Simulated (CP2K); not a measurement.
# PBE/TZV2P-MOLOPT-PBE-GTH (core potential) run of C4H4N2 (pyrazine), part 2 of 2

CP2K 2026.2.

## Step 3: The distorted shape at the same level

File calc.inp:

```
&GLOBAL
   PROJECT calc
   RUN_TYPE ENERGY
   PRINT_LEVEL MEDIUM
&END GLOBAL

&FORCE_EVAL
   METHOD Quickstep
   &DFT
      BASIS_SET_FILE_NAME BASIS_MOLOPT_UZH
      POTENTIAL_FILE_NAME POTENTIAL_UZH
      &QS
         METHOD GPW
         EPS_DEFAULT 1.0E-10
      &END QS
      &MGRID
         CUTOFF 400
         REL_CUTOFF 50
         NGRIDS 4
      &END MGRID
      &POISSON
         PERIODIC NONE
         POISSON_SOLVER MULTIPOLE
      &END POISSON
      &SCF
         SCF_GUESS ATOMIC
         EPS_SCF 1.0E-06
         MAX_SCF 100
         ADDED_MOS 5
         &DIAGONALIZATION
            ALGORITHM STANDARD
         &END DIAGONALIZATION
         &MIXING
            METHOD BROYDEN_MIXING
            ALPHA 0.3
            NBUFFER 8
         &END MIXING
      &END SCF
      &XC
         &XC_FUNCTIONAL PBE
         &END XC_FUNCTIONAL
      &END XC
      &PRINT
         &MOMENTS
            PERIODIC F
            REFERENCE COM
            MAX_MOMENT 1
         &END MOMENTS
         &MO ON
            ENERGIES T
            OCCUPATION_NUMBERS T
            NDIGITS 6
            &EACH
               QS_SCF 0
            &END EACH
            ADD_LAST NUMERIC
         &END MO
         &HIRSHFELD OFF
         &END HIRSHFELD
      &END PRINT
   &END DFT
   &SUBSYS
      &CELL
         ABC 9.3 11.9 10.7
         PERIODIC NONE
      &END CELL
      &COORD
         C      0.026840    -0.005821    -0.019601
         C     -0.948360    -0.275221     0.931199
         N     -1.422360     0.665779     1.737299
         C     -0.909760     1.879379     1.581299
         C      0.065440     2.148779     0.630599
         N      0.539540     1.207779    -0.175501
         H      0.851400    -1.732600    -1.450700
         H     -1.355160    -1.276121     1.042799
         H     -1.284560     2.664279     2.231799
         H      0.472240     3.149679     0.518899
      &END COORD
      &TOPOLOGY
         &CENTER_COORDINATES
         &END CENTER_COORDINATES
      &END TOPOLOGY
      &KIND C
         BASIS_SET TZV2P-MOLOPT-PBE-GTH-q4
         POTENTIAL GTH-PBE-q4
      &END KIND
      &KIND N
         BASIS_SET TZV2P-MOLOPT-PBE-GTH-q5
         POTENTIAL GTH-PBE-q5
      &END KIND
      &KIND H
         BASIS_SET TZV2P-MOLOPT-PBE-GTH-q1
         POTENTIAL GTH-PBE-q1
      &END KIND
   &END SUBSYS
&END FORCE_EVAL
```

Run with:

```bash
$ OMP_NUM_THREADS=1 cp2k.psmp -i calc.inp > calc.out 2>&1
```

The log of the run:

```text
CP2K| version string:                                       CP2K version 2026.2
 CP2K| Input file name                                                  calc.inp

 GLOBAL| Basis set file name                                    BASIS_MOLOPT_UZH
 GLOBAL| Potential file name                                       POTENTIAL_UZH
 GLOBAL| Coordinate file name                                      __STD_INPUT__
 GLOBAL| Method name                                                        CP2K
 GLOBAL| Project name                                                       calc
 GLOBAL| Run type                                                         ENERGY
 GLOBAL| FFT library                                                       FFTW3
 GLOBAL| Diagonalization library                                       ScaLAPACK
 GLOBAL| Global print level                                               MEDIUM
 GLOBAL| Total number of message passing processes                             1
 GLOBAL| Number of threads for this process                                    1
 GLOBAL| CPU model name                                                  UNKNOWN

 CELL| Volume [angstrom^3]:                                          1184.169000
 CELL| Vector a [angstrom]:       9.300     0.000     0.000   |a| =     9.300000
 CELL| Vector b [angstrom]:       0.000    11.900     0.000   |b| =    11.900000
 CELL| Vector c [angstrom]:       0.000     0.000    10.700   |c| =    10.700000
 CELL| Angle (b,c), alpha [degree]:                                    90.000000
 CELL| Angle (a,c), beta  [degree]:                                    90.000000
 CELL| Angle (a,b), gamma [degree]:                                    90.000000
 CELL| Numerically orthorhombic:                                             YES
 CELL| Periodicity                                                          NONE

 GENERATE|  Preliminary Number of Bonds generated:                             0
 GENERATE|  Achieved consistency in connectivity generation.

 PW_GRID| Information for grid number                                          1
 PW_GRID| Cutoff [a.u.]                                                     22.5
 PW_GRID| spherical cutoff:                                                   NO
 PW_GRID|   Bounds   1              0      49                Points:          50
 PW_GRID|   Bounds   2              0      49                Points:          50
 PW_GRID|   Bounds   3              0      49                Points:          50
 PW_GRID| Volume element (a.u.^3)  0.6393E-01     Volume (a.u.^3)      7991.1686
 PW_GRID| Grid span                                                    HALFSPACE

 DFT| Spin restricted Kohn-Sham (RKS) calculation                            RKS
 DFT| Multiplicity                                                             1
 DFT| Number of spin states                                                    1
 DFT| Charge                                                                   0
 DFT| Self-interaction correction (SIC)                                       NO
 DFT| Cutoffs: density                                              1.000000E-10
 DFT|          gradient                                             1.000000E-10
 DFT|          tau                                                  1.000000E-10
 DFT|          cutoff_smoothing_range                               0.000000E+00
 DFT| XC density smoothing                                                  NONE
 DFT| XC derivatives                                                          PW

 FUNCTIONAL| PBE:

 QS| Method:                                                                 GPW
 QS| Density plane wave grid type                        NON-SPHERICAL FULLSPACE
 QS| Number of grid levels:                                                    4
 QS| Density cutoff [a.u.]:                                                200.0
 QS| Multi grid cutoff [a.u.]: 1) grid level                               200.0
 QS|                           2) grid level                                66.7
 QS|                           3) grid level                                22.2
 QS|                           4) grid level                                 7.4
 QS| Grid level progression factor:                                          3.0
 QS| Relative density cutoff [a.u.]:                                        25.0
 QS| Interaction thresholds: eps_pgf_orb:                                1.0E-05
 QS|                         eps_filter_matrix:                          0.0E+00
 QS|                         eps_core_charge:                            1.0E-12
 QS|                         eps_rho_gspace:                             1.0E-10
 QS|                         eps_rho_rspace:                             1.0E-10
 QS|                         eps_gvg_rspace:                             1.0E-05
 QS|                         eps_ppl:                                    1.0E-02
 QS|                         eps_ppnl:                                   1.0E-07

 ATOMIC KIND INFORMATION

  1. Atomic kind: C                                     Number of atoms:       4

     Orbital Basis Set                                   TZV2P-MOLOPT-PBE-GTH-q4

       Number of orbital shell sets:                                           1
       Number of orbital shells:                                               9
       Number of primitive Cartesian functions:                                5
[... 129 lines left out ...]
  Step     Update method      Time    Convergence         Total energy    Change
[... 1 line left out ...]
  Decoupling Energy:                                               0.0000004277
[... 1 line left out ...]
  Decoupling Energy:                                               0.0000160672
[... 1 line left out ...]
  Decoupling Energy:                                               0.0000287925
[... 1 line left out ...]
  Decoupling Energy:                                               0.0000513475
[... 1 line left out ...]
  Decoupling Energy:                                               0.0000972367
[... 1 line left out ...]
  Decoupling Energy:                                               0.0001068505
[... 1 line left out ...]
  Decoupling Energy:                                               0.0001314239
[... 1 line left out ...]
  Decoupling Energy:                                               0.0001498901
[... 1 line left out ...]
  Decoupling Energy:                                               0.0001684986
[... 1 line left out ...]
  Decoupling Energy:                                               0.0001845130
[... 1 line left out ...]
  Decoupling Energy:                                               0.0001887642
[... 1 line left out ...]
  Decoupling Energy:                                               0.0001891311
[... 1 line left out ...]
  Decoupling Energy:                                               0.0001884215
[... 1 line left out ...]
  Decoupling Energy:                                               0.0001881658
[... 1 line left out ...]
  Decoupling Energy:                                               0.0001880673
[... 1 line left out ...]
  Decoupling Energy:                                               0.0001879918
[... 1 line left out ...]
  Decoupling Energy:                                               0.0001879244
[... 1 line left out ...]
  Decoupling Energy:                                               0.0001879141
[... 1 line left out ...]
  Decoupling Energy:                                               0.0001879346
[... 1 line left out ...]
  Decoupling Energy:                                               0.0001879128
[... 1 line left out ...]
  Decoupling Energy:                                               0.0001878528
[... 1 line left out ...]
  Decoupling Energy:                                               0.0001878308
[... 1 line left out ...]
  Decoupling Energy:                                               0.0001878212
[... 1 line left out ...]
  Decoupling Energy:                                               0.0001878189
[... 1 line left out ...]
  Decoupling Energy:                                               0.0001878187
[... 1 line left out ...]
  Decoupling Energy:                                               0.0001878185
[... 1 line left out ...]
  Decoupling Energy:                                               0.0001878179
[... 1 line left out ...]
  Decoupling Energy:                                               0.0001878177
[... 2 lines left out ...]
  *** SCF run converged in    28 steps ***

  Electronic density on regular grids:        -30.0000000000        0.0000000000
  Core density on regular grids:               29.9999999980       -0.0000000020
  Total charge density on r-space grids:       -0.0000000020
  Total charge density g-space grids:          -0.0000000020

  Overlap energy of the core charge distribution:               0.00000203297578
  Self energy of the core charge distribution:               -108.64710232129669
  Core Hamiltonian energy:                                     32.92760771770595
  Hartree energy:                                              44.12354697466574
  Exchange-correlation energy:                                -13.23071007848406

  Total energy:                                               -44.82665567443328

 MO| EIGENVALUES AND OCCUPATION NUMBERS
 MO|
 MO|  Index      Eigenvalue [a.u.]        Eigenvalue [eV]             Occupation
 MO|      1              -0.936108             -25.472804               2.000000
 MO|      2              -0.864546             -23.525488               2.000000
 MO|      3              -0.728798             -19.831603               2.000000
[... 16 lines of this table left out ...]
 MO|     20               0.058499               1.591833               0.000000
 MO| Sum:                                                              30.000000
 MO| E(Fermi):           -0.216095 a.u.         -5.880255 eV
 MO| Band gap:            0.071812 a.u.          1.954110 eV

 !-----------------------------------------------------------------------------!
                     Mulliken Population Analysis

 #  Atom  Element  Kind  Atomic population                           Net charge
       1     C        1          3.685520                              0.314480
       2     C        1          3.712831                              0.287169
       3     N        2          5.590878                             -0.590878
[... 6 lines of this table left out ...]
      10     H        3          1.030541                             -0.030541
 # Total charge                             30.000000                  0.000000

 !-----------------------------------------------------------------------------!

 ELECTRIC/MAGNETIC MOMENTS
  Reference Point [Bohr]              8.50319672     11.65277995     10.82909039
  Charges
    Electronic=    -30.00000000    Core=    30.00000000    Total=     0.00000000
  Dipoles are based on the traditional operator.
  Dipole moment [Debye]
    X= -0.7010011E+00 Y=  0.1925612E+01 Z=  0.1356683E+01  Total=      2.4576355

 ENERGY| Total FORCE_EVAL ( QS ) energy [hartree]            -44.826655674433283

 MEMORY| Estimated peak process memory [MiB]                                1673

 -------------------------------------------------------------------------------
 ----                             MULTIGRID INFO                            ----
 -------------------------------------------------------------------------------
 count for grid        1:          31301          cutoff [a.u.]          200.00
 count for grid        2:          16093          cutoff [a.u.]           66.67
 count for grid        3:           7995          cutoff [a.u.]           22.22
 count for grid        4:           3865          cutoff [a.u.]            7.41
 total gridlevel count  :          59254

 -------------------------------------------------------------------------------
 -                                                                             -
 -                                T I M I N G                                  -
 -                                                                             -
 -------------------------------------------------------------------------------
 SUBROUTINE                       CALLS  ASD         SELF TIME        TOTAL TIME
                                MAXIMUM       AVERAGE  MAXIMUM  AVERAGE  MAXIMUM
 CP2K                                 1  1.0    0.126    0.126   60.542   60.542
 qs_energies                          1  2.0    0.000    0.000   59.768   59.768
 scf_env_do_scf                       1  3.0    0.000    0.000   58.878   58.878
 scf_env_do_scf_inner_loop           28  4.0    0.003    0.003   58.878   58.878
 qs_ks_update_qs_env                 28  5.0    0.000    0.000   43.107   43.107
 rebuild_ks_matrix                   28  6.0    0.000    0.000   43.104   43.104
 qs_ks_build_kohn_sham_matrix        28  7.0    0.003    0.003   43.104   43.104
 qs_vxc_create                       28  8.0    0.000    0.000   32.537   32.537
 xc_vxc_pw_create                    28  9.0    0.305    0.305   32.536   32.536
 fft_wrap_pw1pw2                    509 10.1    0.009    0.009   31.316   31.316
 fft_wrap_pw1pw2_200                338 11.4    2.945    2.945   30.426   30.426
 xc_rho_set_and_dset_create          28 10.0    0.208    0.208   19.836   19.836
 fft3d_s                            510 12.1   17.285   17.285   17.294   17.294
 xc_pw_derive                       168 11.0    0.002    0.002   16.674   16.674
 xc_functional_eval                  28 11.0    0.000    0.000   12.815   12.815
 -------------------------------------------------------------------------------

 -------------------------------------------------------------------------------
```

Wall time 61 s (1 thread of Arm Neoverse V1, shared host); peak memory 1.7 GiB.

## Step 4: What came out

This closing draws on all 2 parts.

Level: PBE/TZV2P-MOLOPT-PBE-GTH (core potential).

```
                                                         quantity         value
                                        first shape: total energy  -44.98772 Eh
                                       first shape: dipole moment        0.00 D
                                         first shape: HOMO energy      -5.73 eV
                                         first shape: LUMO energy      -2.46 eV
                                       first shape: HOMO–LUMO gap       3.28 eV
                                    distorted shape: total energy  -44.82666 Eh
                                   distorted shape: dipole moment        2.46 D
                                     distorted shape: HOMO energy      -5.88 eV
                                     distorted shape: LUMO energy      -3.93 eV
                                   distorted shape: HOMO–LUMO gap       1.95 eV
energy change with the C1–H7 bond stretched from 1.086 to 2.389 Å      4.383 eV
```

**Reading.** One bond (distorted shape) is far stretched, which a spin-restricted single reference describes badly; a broken-symmetry solution may lie lower. With the C1–H7 bond stretched from 1.086 to 2.389 Å the energy rises by 4.38 eV (101 kcal/mol). The first shape isn't relaxed at this level, so the change isn't measured from a minimum. A restricted reference can't describe the breaking bond well at this length.
